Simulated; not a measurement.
This script for the DFT code, driven from Python starts 5 runs on H4PSi, SMILES [SiH2]P. What input does the engine get in each?

`h4psi.py`
```python
"""Relaxed scan of one distance in H4PSi."""

import warnings

import dft as az
from ase import Atoms
import numpy as np


def main() -> None:
    warnings.simplefilter("ignore", az.DeckWarning)

    atoms = Atoms(["Si", "P", "H", "H", "H", "H"], positions=[
        [-1.0091, -0.1416, 0.38],
        [1.1517, 0.2463, 0.6131],
        [-1.7347, 1.137, 0.3492],
        [-1.2421, -0.8671, -0.8776],
        [1.529, -1.1162, 0.2791],
        [1.3053, 0.7415, -0.7439],
    ])
    h4psi = az.Crystal.molecule_from_ase(atoms)

    model = (
        h4psi.calculation()
        .basis(gaussian="def2-SVP")
        .functional("pbe")
        .spin("collinear", total=1)
    )
    symbols = [site.symbol for site in h4psi.cartesian_sites]
    pairs = [(0, 1), (0, 2), (0, 3), (1, 4), (1, 5)]
    print("held (A)   E (eV)        ", "  ".join(f"{symbols[i]}{i}-{symbols[j]}{j}" for i, j in pairs))
    for length in [1.35, 1.47, 1.59, 1.76, 1.99]:
        data = model.relax(constraints=[az.DistanceConstraint((0, 2), at=length)], force_tolerance=0.02, max_steps=60).run(threads=1).report
        xyz = np.array(data["positions_ang"])
        print(f"{length:6.2f} {data['free_energy_ev']:14.5f}  ", "  ".join(f"{np.linalg.norm(xyz[i] - xyz[j]):.3f}" for i, j in pairs))


if __name__ == "__main__":
    main()
```

Run 1:
```yaml
crystal:
  periodic: [false, false, false]
  atoms:
    - { symbol: Si, position_ang: [-1.0091, -0.1416, 0.38] }
    - { symbol: P, position_ang: [1.1517, 0.2463, 0.6131] }
    - { symbol: H, position_ang: [-1.7347, 1.137, 0.3492] }
    - { symbol: H, position_ang: [-1.2421, -0.8671, -0.8776] }
    - { symbol: H, position_ang: [1.529, -1.1162, 0.2791] }
    - { symbol: H, position_ang: [1.3053, 0.7415, -0.7439] }
basis:
  gaussian:
    orbitals: def2-SVP
hamiltonian:
  xc: pbe
magnetization:
  spin_polarized: true
  initial_magnetization: 1.0
relax:
  f_tol: 0.02
  max_steps: 60
  constraints:
    - { distance: [0, 2], at: 1.35 }
```

Run 2, against run 1:
```diff
-    - { distance: [0, 2], at: 1.35 }
+    - { distance: [0, 2], at: 1.47 }
```

Run 3, against run 1:
```diff
-    - { distance: [0, 2], at: 1.35 }
+    - { distance: [0, 2], at: 1.59 }
```

Run 4, against run 1:
```diff
-    - { distance: [0, 2], at: 1.35 }
+    - { distance: [0, 2], at: 1.76 }
```

Run 5, against run 1:
```diff
-    - { distance: [0, 2], at: 1.35 }
+    - { distance: [0, 2], at: 1.99 }
```

Output of `python h4psi.py`:
```text
held (A)   E (eV)         Si0-P1  Si0-H2  Si0-H3  P1-H4  P1-H5
  1.35   -17215.69933   2.276  1.350  1.509  1.442  1.446
  1.47   -17215.94468   2.278  1.470  1.510  1.442  1.446
  1.59   -17215.90548   2.280  1.590  1.511  1.442  1.446
  1.76   -17215.58688   2.283  1.760  1.513  1.443  1.446
  1.99   -17214.95359   2.289  1.990  1.516  1.445  1.446
```

Total energies depend on the basis set; only differences at equal settings carry meaning. The energies are electronic: no zero-point or thermal terms, and the basis set is short of its limit. The species is open-shell (spin multiplicity 2). The script silences the warnings on its input, which a real study should read. Hardware and time: 74 s on 1 thread of Arm Neoverse V2, on a shared host, peak memory 0.2 GiB.
